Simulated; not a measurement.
Reaction (substitution at a C–O bond): `COC#N` + `O=CO` → `N#COC=O` + CH₃OH

Isolated molecules relaxed with PBE0-D4/def2-TZVP; ΔE leaves out vibrations. CCSD(T)/CBS adds triple-zeta CCSD(T) − MP2 to the extrapolated MP2 energy (def2 sets, frozen cores). This one scheme is used for every species. Functionals use def2-TZVPP. HSE06 is defined as in plane-wave codes. One conformer a species, not always the lowest.

`COC#N`:

```xyz
7

C     0.213    0.609   -0.545
O     0.470    0.013    0.744
C    -0.265   -0.997    1.029
N    -0.911   -1.909    1.316
H     0.395   -0.123   -1.333
H    -0.815    0.969   -0.586
H     0.912    1.438   -0.625
```

`O=CO`:

Cartesian coordinates in Å:
```
O 0.921 0.613 -0.748
C 0.387 -0.156 -0.007
O -0.895 -0.104 0.361
H 0.878 -1.013 0.475
H -1.291 0.661 -0.082
```

`N#COC=O`:

```xyz
6

N    -1.040   -1.711   -1.273
C    -0.731   -1.010   -0.416
O    -0.431   -0.257    0.598
C     0.515    0.750    0.388
O     1.051    0.954   -0.638
H     0.637    1.274    1.341
```

CH₃OH:

Z-matrix (Å, degrees):
```
C
O 1 1.409
H 1 1.097 2 112.4
H 1 1.090 2 107.0 3 -118.5
H 1 1.097 2 112.4 3 123.0
H 2 0.959 1 108.5 3 -61.6
```

Is it downhill or uphill in electronic energy at CCSD(T)/CBS, and by how much? (Estimate.)

The program gave: Uphill: ΔE = +52.9 kJ/mol.

What do these levels give: r2SCAN-D4, B97M-V, PBE0-D4, r2SCANh-D4, HSE06-D4, ωB97M-V, PBE, PBE0, BHLYP, LC-ωPBE, RPA@PBE/def2-TZVPP, HF/CBS(def2)? (Best estimate.)

The calculation gave: r2SCAN-D4 58.0, B97M-V 57.2, PBE0-D4 58.1, r2SCANh-D4 58.8, HSE06-D4 58.1, ωB97M-V 56.7, PBE 56.1, PBE0 58.5, BHLYP 60.2, LC-ωPBE 58.9, RPA@PBE/def2-TZVPP 51.7, HF/CBS(def2) 62.8 kJ/mol.

Largest T1 diagnostic among the species: 0.017.

In def2-TZVPP, CCSD(T) changes the Hartree–Fock value by −10.4 kJ/mol (the triples alone add −0.7 kJ/mol) and MP2 changes it by −9.8 kJ/mol. Leaving LDA and LC-ωPBE aside and taking each functional with its dispersion term where it has one, the values, not all of them listed here, spread over 6.0 kJ/mol, from revPBE-D4 to r2SCAN0-D4. LDA lies +3.6 kJ/mol from PBE without D4. From BLYP to BHLYP (50 % exact exchange), in def2-TZVPP and without D4, ΔE moves by +5.4 kJ/mol.

Wall times of runs on species here (5 to 7 atoms): revPBE-D4/def2-TZVPP single point (4 runs), 0.65 to 1.4 s each; PBE-D4/def2-TZVPP single point (4 runs), 0.85 to 1.8 s each; r2SCANh-D4/def2-TZVPP single point (4 runs), 1.4 to 3.4 s each; B97M-V/def2-TZVPP single point (4 runs), 2.5 to 6 s each; PBE0-D4/def2-TZVP relaxation (4 runs), 6 to 23 s each; PBE0-D4/def2-TZVP vibrational analysis (4 runs), 29 to 63 s each. They ran on 2 threads of various AMD EPYC, Arm Neoverse and Intel Xeon processors (where recorded). Some hosts were shared, so the times are rough. The program was a development build.
